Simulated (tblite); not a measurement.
# C5H6O (SMILES C#CCOC=C) at IPEA1-xTB (GBSA dmso)

What is the vertical singlet–triplet gap of C5H6O at IPEA1-xTB (GBSA dmso)? 

The calculation is run with tblite 0.8.0.

6 further runs of the same task are left out: 1 that didn't finish, 5 set aside as unsound or not needed.

**1. The structure to begin with**

C5H6O: 12 atoms, total charge 0, spin state singlet. SMILES: `C#CCOC=C`. The coordinates come from a GFN2-xTB relaxation. This is one conformer, not always the lowest.

Bond lengths: C1–C2 1.196 Å, C2–C3 1.451 Å, C3–O4 1.417 Å, O4–C5 1.357 Å, C5–C6 1.322 Å, C1–H7 1.049 Å, C3–H8 1.102 Å, C3–H9 1.102 Å, C5–H10 1.087 Å, C6–H11 1.074 Å, C6–H12 1.073 Å. Some angles: C1–C2–C3 179.0°, C2–C3–O4 109.3°, C3–O4–C5 115.7°, O4–C5–C6 122.2°, C2–C1–H7 179.3°, C2–C3–H8 109.1°, C2–C3–H9 109.1°, O4–C3–H8 110.4°, O4–C3–H9 110.4°, O4–C5–H10 116.1°.

**2. Energy and forces at IPEA1-xTB (GBSA dmso)**

File xtb_job.py:

```python
# IPEA1-xTB energy and gradient
import json
import numpy as np
from tblite.interface import Calculator

symbols = ["C", "C", "C", "O", "C", "C", "H", "H", "H", "H", "H", "H"]
numbers = np.array([6, 6, 6, 8, 6, 6, 1, 1, 1, 1, 1, 1])
positions = np.array([  # bohr
    [1.635823, 4.487230, 3.779131],
    [1.375248, 3.225026, 1.922305],
    [1.038272, 1.658632, -0.303377],
    [-0.416760, -0.493956, 0.343288],
    [-0.837716, -2.163547, -1.557229],
    [-2.174376, -4.248860, -1.224732],
    [1.871755, 5.611485, 5.394053],
    [2.906947, 1.083947, -1.022228],
    [0.073850, 2.770055, -1.778043],
    [-0.009732, -1.688962, -3.375429],
    [-2.985389, -4.701223, 0.580392],
    [-2.477884, -5.539808, -2.758093],
])

tb = Calculator("IPEA1-xTB", numbers, positions, charge=0, uhf=0)
tb.set("verbosity", 0)
tb.add("spin-polarization", 1.0)
tb.add("gbsa-solvation", "dmso")
res = tb.singlepoint()

print(f"E(total): {res.get('energy') * 27.211386:.8f} eV")
eps = np.atleast_2d(res.get("orbital-energies")) * 27.211386
occ = np.atleast_2d(res.get("orbital-occupations"))
filled = occ.sum(axis=0) if eps.shape[0] == 1 else occ[0]
homo = np.nonzero(filled > 0.5)[0].max()
print("  MO   occupation   energy/eV")
for i in range(max(0, homo - 4), min(eps.shape[1], homo + 5)):
    print(f"{i + 1:4d} {filled[i]:10.4f} {eps[0, i]:12.4f}")
mu = res.get("dipole") * 2.541746
print(f"Dipole moment: {np.linalg.norm(mu):.4f} D, components " + " ".join(f"{c:.4f}" for c in mu))
q = res.get("charges")
g = res.get("gradient")
print("atom     charge      dE/dx        dE/dy        dE/dz   (Eh/bohr)")
for i, s in enumerate(symbols):
    print(f"{s:<2}{i + 1:<3} {q[i]:9.4f} {g[i, 0]:12.7f} {g[i, 1]:12.7f} {g[i, 2]:12.7f}")
print(f"gradient norm {np.linalg.norm(g):.6f} Eh/bohr")
out = {k: np.asarray(res.get(k)).tolist() for k in ("energy", "gradient", "charges", "dipole", "orbital-energies", "orbital-occupations")}
out.update(symbols=symbols, positions=(positions * 0.529177210903).tolist())
json.dump(out, open("results.json", "w"))
```

Command:

```
$ python xtb_job.py
```

Standard output:

```text
E(total): -545.04496229 eV
  MO   occupation   energy/eV
  12     1.0000     -14.3290
  13     1.0000     -13.4526
  14     1.0000     -12.5342
  15     1.0000     -12.2653
  16     1.0000     -10.8331
  17     0.0000      -5.7988
  18     0.0000      -5.4924
  19     0.0000      -4.6176
  20     0.0000      -4.4376
Dipole moment: 2.2881 D, components 1.1362 1.1087 -1.6477
atom     charge      dE/dx        dE/dy        dE/dz   (Eh/bohr)
C 1     -0.0725   -0.0001068    0.0002109    0.0015213
C 2     -0.0394    0.0033189    0.0072801    0.0029663
C 3      0.0656   -0.0030671   -0.0057689   -0.0005357
O 4     -0.2518   -0.0016715   -0.0008455    0.0036486
C 5      0.0487   -0.0026164   -0.0041639    0.0008004
C 6     -0.0997   -0.0017772   -0.0039594   -0.0021389
H 7      0.0874   -0.0008992   -0.0033332   -0.0042347
H 8      0.0615    0.0055792   -0.0011315    0.0008711
H 9      0.0611   -0.0035701    0.0043121   -0.0014564
H 10     0.0713   -0.0008554   -0.0012112    0.0003866
H 11     0.0269    0.0043323    0.0047839   -0.0049528
H 12     0.0408    0.0013333    0.0038265    0.0031241
gradient norm 0.019350 Eh/bohr
```

Run time: 0.16 s. Hardware: 1 thread of Arm Neoverse V1, shared host.

**3. The triplet, same level**

File script.py:

```python
import json
import numpy as np
from tblite.interface import Calculator

symbols = ["C", "C", "C", "O", "C", "C", "H", "H", "H", "H", "H", "H"]
numbers = np.array([6, 6, 6, 8, 6, 6, 1, 1, 1, 1, 1, 1])
positions = np.array([  # bohr
    [1.635823, 4.487230, 3.779131],
    [1.375248, 3.225026, 1.922305],
    [1.038272, 1.658632, -0.303377],
    [-0.416760, -0.493956, 0.343288],
    [-0.837716, -2.163547, -1.557229],
    [-2.174376, -4.248860, -1.224732],
    [1.871755, 5.611485, 5.394053],
    [2.906947, 1.083947, -1.022228],
    [0.073850, 2.770055, -1.778043],
    [-0.009732, -1.688962, -3.375429],
    [-2.985389, -4.701223, 0.580392],
    [-2.477884, -5.539808, -2.758093],
])

calc = Calculator("IPEA1-xTB", numbers, positions, charge=0, uhf=2)
calc.set("verbosity", 0)
calc.add("spin-polarization", 1.0)
calc.add("gbsa-solvation", "dmso")
wfn = calc.singlepoint()

print(f"total energy: {wfn.get('energy') * 627.5095:.8f} kcal/mol")
eps = np.atleast_2d(wfn.get("orbital-energies")) * 27.211386
occ = np.atleast_2d(wfn.get("orbital-occupations"))
filled = occ.sum(axis=0) if eps.shape[0] == 1 else occ[0]
homo = np.nonzero(filled > 0.5)[0].max()
print(f"HOMO {eps[0, homo]:.4f} eV")
if homo + 1 < eps.shape[1]:
    print(f"LUMO {eps[0, homo + 1]:.4f} eV, gap {eps[0, homo + 1] - eps[0, homo]:.4f} eV")
mu = wfn.get("dipole") * 2.541746
print(f"|mu|: {np.linalg.norm(mu):.4f} D, components " + " ".join(f"{c:.4f}" for c in mu))
q = wfn.get("charges")
g = wfn.get("gradient")
print("atom     charge      dE/dx        dE/dy        dE/dz   (Eh/bohr)")
for i, s in enumerate(symbols):
    print(f"{s:<2}{i + 1:<3} {q[i]:9.4f} {g[i, 0]:12.7f} {g[i, 1]:12.7f} {g[i, 2]:12.7f}")
print(f"gradient norm {np.linalg.norm(g):.6f} Eh/bohr")
out = {k: np.asarray(wfn.get(k)).tolist() for k in ("energy", "gradient", "charges", "dipole", "orbital-energies", "orbital-occupations")}
out.update(symbols=symbols, positions=(positions * 0.529177210903).tolist())
json.dump(out, open("results.json", "w"))
```

Command:

```
$ python script.py
```

Standard output:

```text
total energy: -12452.59627426 kcal/mol
HOMO -6.1944 eV
LUMO -5.7184 eV, gap 0.4760 eV
|mu|: 3.8236 D, components 2.0369 3.2009 -0.4737
atom     charge      dE/dx        dE/dy        dE/dz   (Eh/bohr)
C 1     -0.0556   -0.0034466   -0.0068661   -0.0016732
C 2     -0.0215    0.0062827    0.0149326    0.0095141
C 3      0.0663   -0.0019665   -0.0067955   -0.0090080
O 4     -0.1771    0.0039726    0.0372343    0.0621298
C 5      0.0808   -0.0446887   -0.0916051   -0.0316145
C 6     -0.0124    0.0305773    0.0440117   -0.0159584
H 7      0.1035   -0.0006383   -0.0030584   -0.0047209
H 8      0.0651    0.0105268   -0.0036357    0.0003697
H 9      0.0657   -0.0072173    0.0071361   -0.0044429
H 10    -0.0098    0.0045468    0.0031919   -0.0089121
H 11    -0.0631    0.0014045    0.0044833    0.0043619
H 12    -0.0420    0.0006468    0.0009709   -0.0000456
gradient norm 0.144065 Eh/bohr
```

Run time: 0.16 s. Hardware: 1 thread of Arm Neoverse V1, shared host.

**4. What came out**

At IPEA1-xTB (GBSA dmso):

```
                                        quantity         value
                           singlet: total energy  -20.03003 Eh
                          singlet: dipole moment        2.29 D
                            singlet: HOMO energy     -10.83 eV
                            singlet: LUMO energy      -5.80 eV
                          singlet: HOMO–LUMO gap       5.03 eV
               singlet: largest force on an atom    0.439 eV/Å
                           triplet: total energy  -19.84447 Eh
                          triplet: dipole moment        3.82 D
  triplet: HOMO energy (as the program lists it)      -6.19 eV
  triplet: LUMO energy (as the program lists it)      -5.72 eV
               triplet: largest force on an atom    5.487 eV/Å
vertical energy of the triplet above the singlet      5.049 eV
```

At this shape the triplet lies 5.05 eV (116 kcal/mol) above the singlet. The largest force (singlet) is 0.44 eV/Å: the shape isn't a stationary point for this species at this level.
